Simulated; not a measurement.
in.yaml

```yaml
crystal:
  periodic: [false, false, false]
  atoms:
    - {symbol: Si, position_ang: [0.000000, 0.000000, 0.000000]}
    - {symbol: C, position_ang: [0.000000, 0.000000, 5.643000]}
basis:
  gaussian: {orbitals: 6-31G}
magnetization: {spin_polarized: false}
correlation: {method: ccsdtq, electrons: outside_noble_gas}
```

```sh
$ dft run in.yaml --threads 1 --pin off --events-out ev --progress --plain --max-ram 2393MiB
```

The program prints:

```
425 factors; integrals over basis functions are off by at most 4.7e-8 eV
mean field evaluation 1: about -8866.5006 eV, gradient 3.8e1 eV
mean field evaluation 2: about -8866.5006 eV, gradient 3.8e1 eV
mean field evaluation 4: about -8857.2166 eV, gradient 4.8e1 eV
mean field evaluation 8: about -8880.4251 eV, gradient 3.7e0 eV
mean field evaluation 16: about -8866.5341 eV, gradient 3.8e1 eV
mean field evaluation 32: about -8880.6548 eV, gradient 5.6e-1 eV
mean field evaluation 64: about -8880.6529 eV, gradient 5.9e-1 eV
mean field evaluation 96: about -8880.6356 eV, gradient 2.0e-2 eV
mean field evaluation 128: about -8880.6466 eV, gradient 3.0e-2 eV
mean field evaluation 160: about -8880.6504 eV, gradient 4.5e-1 eV
...
cycle 290  -3.10674916 eV  change   -1.1e-4 eV  update    7.5e1
cycle 291  -3.10697174 eV  change   -2.2e-4 eV  update    5.1e1
cycle 292  -3.10814540 eV  change   -1.2e-3 eV  update    7.2e1
cycle 293  -3.10860249 eV  change   -4.6e-4 eV  update    5.4e1
cycle 294  -3.10815753 eV  change    4.4e-4 eV  update    5.8e1
cycle 295  -3.10857801 eV  change   -4.2e-4 eV  update    6.2e1
cycle 296  -3.10859608 eV  change   -1.8e-5 eV  update    4.5e1
cycle 297  -3.10930050 eV  change   -7.0e-4 eV  update    3.2e1
cycle 298  -3.10929760 eV  change    2.9e-6 eV  update    1.9e1
cycle 299  -3.10845100 eV  change    8.5e-4 eV  update    2.6e1
Error: not converged in 300 cycles: update norm 5.821e1, energy change 3.954e-3 eV, smallest ratio of the change in the update to the step in singles and doubles: 1.5e-3
```

The run gave no result to rely on (not converged).

Ran on 1 thread of Arm Neoverse V2, shared host: 59 s wall, 0.17 GiB peak host memory.
